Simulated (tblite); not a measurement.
# C2H2N2S (1,2,4-thiadiazole): GFN1-xTB

What is the vertical singlet–triplet gap of C2H2N2S (1,2,4-thiadiazole) at GFN1-xTB? 

Program for the calculation: tblite 0.8.0.

25 further runs of the same task are left out: 25 set aside as unsound or not needed.

## (1) Starting point

C2H2N2S: 7 atoms, total charge 0, spin state singlet. As SMILES, `c1ncsn1`. Geometry: relaxed at GFN2-xTB.

Bond lengths: C1–N2 1.345 Å, N2–C3 1.290 Å, C3–S4 1.731 Å, C1–N5 1.303 Å, S4–N5 1.629 Å, C1–H6 1.074 Å, C3–H7 1.070 Å. Angles: C1–N2–C3 109.1°, N2–C1–N5 118.5°, N2–C3–S4 112.0°, C3–S4–N5 90.7°, C1–N5–S4 109.6°, N2–C1–H6 120.7°, N5–C1–H6 120.8°, N2–C3–H7 124.7°, S4–C3–H7 123.2°.

## (2) Energy and gradient at GFN1-xTB

File job.py:

```python
import json
import numpy as np
from ase import Atoms
from ase.units import Bohr
from tblite.ase import TBLite
from ase.units import kcal, mol as mol_
from ase.units import Debye

mol = Atoms(["C", "N", "C", "S", "N", "H", "H"], positions=Bohr * np.array([
    [-0.953083, 1.663601, 0.590880],
    [0.631169, 0.024699, 1.715815],
    [1.253436, -1.708520, 0.118864],
    [-0.165918, -1.259994, -2.794149],
    [-1.568945, 1.277115, -1.761584],
    [-1.694083, 3.255015, 1.610047],
    [2.497424, -3.251897, 0.520109],
]))
start = mol.get_positions()

mol.calc = TBLite(
    method="GFN1-xTB",
    charge=0,
    multiplicity=1,
    accuracy=0.1,
    spin_polarization=1.0,
    verbosity=0,
)
print(f"E: {mol.get_potential_energy() / (kcal / mol_):.6f} kcal/mol")
print(f"Dipole: {np.linalg.norm(mol.get_dipole_moment()) / Debye:.4f} D")
print("Charges:", np.round(mol.get_charges(), 4))
print("Forces (eV/angstrom):")
for a, F in zip(mol, mol.get_forces()):
    print(f"{a.symbol:<2} {F[0]:11.6f} {F[1]:11.6f} {F[2]:11.6f}")
json.dump(dict(energy=mol.get_potential_energy(), forces=mol.get_forces().tolist(), dipole=mol.get_dipole_moment().tolist(), charges=mol.get_charges().tolist(),
               symbols=mol.get_chemical_symbols(), start=start.tolist(), final=mol.positions.tolist()), open("results.json", "w"))
```

Started as:

```bash
$ python job.py
```

The program printed:

```text
E: -9628.497237 kcal/mol
Dipole: 1.8335 D
Charges: [ 0.2633 -0.3441  0.1938  0.0773 -0.269   0.0357  0.0431]
Forces (eV/angstrom):
C    -0.414509    0.445847   -0.259482
N     0.205365   -0.221444    0.125243
C    -0.165480   -0.084399   -0.592810
S     0.596175   -0.780154    0.111105
N    -0.276050    0.611163    0.418516
H    -0.088963    0.198990    0.134001
H     0.143462   -0.170004    0.063427
```

Wall time 0.22 s (1 thread of Intel Xeon at 2.70GHz, shared host).

## (3) The triplet at the same level

File geom.xyz:

```xyz
7

C     -0.504350     0.880340     0.312680
N      0.334000     0.013070     0.907970
C      0.663290    -0.904110     0.062900
S     -0.087800    -0.666760    -1.478600
N     -0.830250     0.675820    -0.932190
H     -0.896470     1.722480     0.852000
H      1.321580    -1.720830     0.275230
```

File xtb_job.py:

```python
import json
import numpy as np
from ase.io import read
from tblite.ase import TBLite
from ase.units import Debye

molecule = read("geom.xyz")
start = molecule.get_positions()

molecule.calc = TBLite(
    method="GFN1-xTB",
    multiplicity=3,
    accuracy=0.1,
    spin_polarization=1.0,
    verbosity=0,
)
print(f"Energy: {molecule.get_potential_energy():.6f} eV")
print(f"Dipole: {np.linalg.norm(molecule.get_dipole_moment()) / Debye:.4f} D")
for a, q in zip(molecule, molecule.get_charges()):
    print(f"{a.symbol}{a.index + 1} {q:+.4f}")
print("Forces (eV/angstrom):")
for a, F in zip(molecule, molecule.get_forces()):
    print(f"{a.symbol:<2} {F[0]:11.6f} {F[1]:11.6f} {F[2]:11.6f}")
json.dump(dict(energy=molecule.get_potential_energy(), forces=molecule.get_forces().tolist(), dipole=molecule.get_dipole_moment().tolist(), charges=molecule.get_charges().tolist(),
               symbols=molecule.get_chemical_symbols(), start=start.tolist(), final=molecule.positions.tolist()), open("results.json", "w"))
```

Started as:

```bash
$ python xtb_job.py
```

The program printed:

```text
Energy: -413.810818 eV
Dipole: 1.0123 D
C1 +0.2636
N2 -0.2915
C3 +0.1299
S4 +0.0732
N5 -0.2508
H6 +0.0376
H7 +0.0381
Forces (eV/angstrom):
C     0.958945    0.791185    4.020491
N    -1.635005    2.333024    0.036785
C     1.580358   -2.286002   -0.095523
S     0.165019   -1.425267   -2.228509
N    -1.118832    0.541035   -1.949470
H    -0.088436    0.208539    0.155480
H     0.137951   -0.162514    0.060745
```

It took 0.87 s on 1 thread of Intel Xeon at 2.70GHz, shared host.

## (4) Results

At GFN1-xTB:

```
                                        quantity         value
                           singlet: total energy  -15.34399 Eh
                          singlet: dipole moment        1.83 D
               singlet: largest force on an atom    0.988 eV/Å
                           triplet: total energy  -15.20727 Eh
                          triplet: dipole moment        1.01 D
               triplet: largest force on an atom    4.208 eV/Å
vertical energy of the triplet above the singlet      3.720 eV
```

In words: At this shape the triplet lies 3.72 eV (359 kJ/mol) above the singlet. The largest force (singlet) is 0.99 eV/Å: the shape isn't a stationary point for this species at this level. Mulliken charges (singlet) run from -0.34 on N2 to +0.26 on C1. Mulliken charges (triplet) run from -0.29 on N2 to +0.26 on C1.
